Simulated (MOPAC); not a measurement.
MOPAC input (AM1):

```
AM1 FORCE THERMO(298,298) PRECISE LET GEO-OK AUX(PRECISION=9) THREADS=1
COS

O     0.00000000 1    0.00000000 1   -1.66738426 1
C    -0.00000000 1   -0.00000000 1   -0.46641971 1
S     0.00000000 1   -0.00000000 1    0.99199912 1
```

From the last part of the output:

```
     S    3   2.025901   5.134113   6.999750

          HEAT OF FORMATION =     -28.983176 KCALS/MOLE

          ZERO POINT ENERGY       5.895 KCAL/MOL

           NORMAL COORDINATE ANALYSIS (Total motion = 1 Angstrom)

   Root No.       1         2         3         4

                 1 Pi      1 Pi      1 Sig     2 Sig

                 538.1     538.1     873.6    2173.6

           1   -0.0000   -0.0000   -0.3885   -0.3867
           2   -0.2604    0.0009   -0.0000   -0.0000
           3   -0.0009   -0.2604    0.0000    0.0000
           4    0.0000    0.0000   -0.3038    0.5865
           5    0.6326   -0.0022    0.0000    0.0000
           6    0.0022    0.6326    0.0000   -0.0000
           7   -0.0000   -0.0000    0.3077   -0.0267
           8   -0.1070    0.0004   -0.0000   -0.0000
           9   -0.0004   -0.1070   -0.0000    0.0000

           MASS-WEIGHTED COORDINATE ANALYSIS (NORMAL COORDINATES)

   Root No.       1         2         3         4

                 1 Pi      1 Pi      1 Sig     2 Sig

                 538.1     538.1     873.6    2173.6

           1   -0.0000   -0.0000   -0.6068   -0.6045
           2   -0.4164    0.0021   -0.0000   -0.0000
           3   -0.0021   -0.4164    0.0000    0.0000
           4    0.0000    0.0000   -0.4111    0.7944
           5    0.8763   -0.0044    0.0000    0.0000
           6    0.0044    0.8763    0.0000   -0.0000
           7   -0.0000   -0.0000    0.6803   -0.0592
           8   -0.2422    0.0012   -0.0000   -0.0000
           9   -0.0012   -0.2422   -0.0000    0.0000

          DESCRIPTION OF VIBRATIONS

 VIBRATION          2    1Pi         ATOM PAIR     ENERGY CONTRIBUTION    RADIAL
 FREQUENCY           538.11         O 1 -- C 2         +56.4% ( 94.1%)      0.0%
 TRANSITION DIPOLE   0.8589         C 2 -- S 3         +43.6% ( 82.7%)      0.0%
 TRAVEL (Ang.)       0.1278
 REDUCED MASS        7.6747
 EFFECTIVE MASS     13.5960
 FORCE CONSTANT      1.3094

 VIBRATION          3    1Sig        ATOM PAIR     ENERGY CONTRIBUTION    RADIAL
 FREQUENCY           873.61         C 2 -- S 3         +80.5% (111.0%)    100.0%
 TRANSITION DIPOLE   2.8493         O 1 -- C 2         +19.5% ( 54.6%)    100.0%
 TRAVEL (Ang.)       0.0907
 REDUCED MASS        9.3786
 EFFECTIVE MASS     21.9637
 FORCE CONSTANT      4.2172

 VIBRATION          4    2Sig        ATOM PAIR     ENERGY CONTRIBUTION    RADIAL
 FREQUENCY          2173.58         O 1 -- C 2         +70.1% ( 99.7%)    100.0%
 TRANSITION DIPOLE  10.2490         C 2 -- S 3         +29.9% ( 65.1%)    100.0%
 TRAVEL (Ang.)       0.0670
 REDUCED MASS        6.9202
 EFFECTIVE MASS     13.4607
 FORCE CONSTANT     19.2627

      SYMMETRY NUMBER FOR POINT-GROUP C*v =  1

          SYSTEM IS A GROUND STATE

 COS

          MOLECULE IS LINEAR

          THERE ARE  4 GENUINE VIBRATIONS IN THIS SYSTEM
          THIS THERMODYNAMICS CALCULATION IS LIMITED TO
          MOLECULES WHICH HAVE NO INTERNAL ROTATIONS

                    CALCULATED THERMODYNAMIC PROPERTIES
                                          *
   TEMP. (K)   PARTITION FUNCTION   H.O.F.    ENTHALPY  HEAT CAPACITY ENTROPY
                                   KCAL/MOL   CAL/MOLE    CAL/K/MOL  CAL/K/MOL

 298.00  VIB.     0.1185D+01                   284.9118     2.8728     1.2930
         ROT.     0.9662D+03                   592.1869     1.9872    15.6460
         INT.     0.1145D+04                   877.0987     4.8600    16.9390
         TRA.     0.4501D+27                  1480.4672     4.9680    38.1966
         TOT.                      -28.983    2357.5659     9.8280    55.1355

   *: NOTE: HEATS OF FORMATION ARE RELATIVE TO THE
            ELEMENTS IN THEIR STANDARD STATE AT 298K
              (=  Standard Enthalpy of Formation).

            Hvib:  Zero-point energy is not included.
                   frequencies of less than zero cm-1 are not included.
            Hrot = (3/2)RT
            Htra = (3/2)RT + pV = (5/2)RT

            Heat capacity is Cp, not Cv

          For more information, see: HTTP://OpenMOPAC.net/Manual/thermochemistry.html

           FORCE CONSTANT IN CARTESIAN COORDINATES (Millidynes/A)

    ATOM   CHEMICAL       X               Y               Z
   NUMBER   SYMBOL  FORCE CONSTANT  FORCE CONSTANT  FORCE CONSTANT

      1       O       18.925226        0.472578        0.472578
      2       C       22.010277        1.573938        1.573938
      3       S        6.983991        0.321820        0.321820

 **********************
 *                    *
 * JOB ENDED NORMALLY *
 *                    *
 **********************

 == MOPAC DONE ==
```
